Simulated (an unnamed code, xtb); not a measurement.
Species: C4H9 (charge 0, doublet). It need not be the lowest isomer of its formula. SMILES: C[C](C)C

Atoms: C1, C2, C3, C4, H5, H6, H7, H8, H9, H10, H11, H12, H13. Bonds: C1-C2, C1-C3, C1-C4, C2-H5, C2-H6, C2-H7, C3-H8, C3-H9, C3-H10, C4-H11, C4-H12, C4-H13.

Optimised bond lengths (Å) and angles (degrees) at several levels: GFN-FF with xtb; GFN1-xTB with xtb; GFN2-xTB with xtb; B3LYP-D3(BJ)/def2-TZVP with the unnamed code.

```tsv
coordinate	GFN-FF	GFN1-xTB	GFN2-xTB	B3LYP-D3(BJ)/def2-TZVP
C1-C2	1.485	(withheld)	1.485	1.490
C2-H5	1.092	1.099	1.099	1.104
C2-H6	1.092	1.092	1.090	1.093
C2-C1-C3	120.0	(withheld)	119.3	118.7
C1-C2-H5	110.9	(withheld)	111.7	111.7
C1-C2-H6	111.3	(withheld)	111.0	111.8
H5-C2-H6	107.8	(withheld)	107.1	106.5
H6-C2-H7	107.5	(withheld)	108.9	108.4
```

**Question.** Fill in the missing entries.

**Answer.** 
- C1-C2, GFN1-xTB: 1.493
- C2-C1-C3, GFN1-xTB: 119.1
- C1-C2-H5, GFN1-xTB: 111.6
- C1-C2-H6, GFN1-xTB: 110.9
- H5-C2-H6, GFN1-xTB: 107.4
- H6-C2-H7, GFN1-xTB: 108.7
